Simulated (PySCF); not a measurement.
Spectrum to structure. The calculation used TDDFT CAM-B3LYP/def2-SVPD, vertical, gas phase, core orbitals frozen in the response in PySCF. Geometries: PBE0-D3(BJ)/def2-SVP, one conformer each.

```
state  E (eV)       f
   S1    8.74  0.0004
   S2    8.90   0.015
   S3    9.00  0.0000
   S4    9.13  0.0025
   S5    9.45  0.0028
   S6    9.47   0.120
   S7    9.48   0.011
   S8    9.60   0.047
   S9    9.64   0.010
  S10    9.73  0.0000
```

Task: Which structure fits?
A. `C1C=CC=1`
B. `CCCCC`
C. `C/C=C(\C)C[SiH3]`

Result: B. Its S1, at 8.74 eV, is the highest among the candidates; the nearest of the others has S1 at 6.09 eV. S1 is HOMO→LUMO (84%). Löwdin shares by element: HOMO carbon 49% or more, hydrogen 9% or more (atoms not listed hold the other 43%); LUMO carbon 44% or more (atoms not listed hold the other 56%). At the same level the other candidates give, for their lowest levels:
- `C1=CC=C1`: 2.64 eV (f 0.000); 5.53 eV (f 0.001); 5.80 eV (f 0.000); 5.93 eV (f 0.022); 6.23 eV (f 0.000); T1 1.14 eV; HOMO -6.91, LUMO -0.47 eV
- `C/C=C(\C)C[SiH3]`: 6.09 eV (f 0.038); 6.39 eV (f 0.342); 6.81 eV (f 0.011); 7.06 eV (f 0.021); 7.16 eV (f 0.042); T1 3.93 eV; HOMO -7.74, LUMO 1.12 eV

Conformer computed: `[CH3:1][CH2:2][CH2:3][CH2:4][CH3:5]`: C1–C2–C3–C4 180°, C2–C3–C4–C5 180°.
Triplets come from the Tamm–Dancoff approximation.

Timing: 3 timed runs behind this (TDDFT CAM-B3LYP/def2-SVPD; inputs of 8 to 18 atoms) needed 14 s to 3.4 min of wall time each, on one thread of various AMD EPYC, Arm Neoverse and Intel Xeon processors. The hosts were shared with other jobs, which can slow a run.
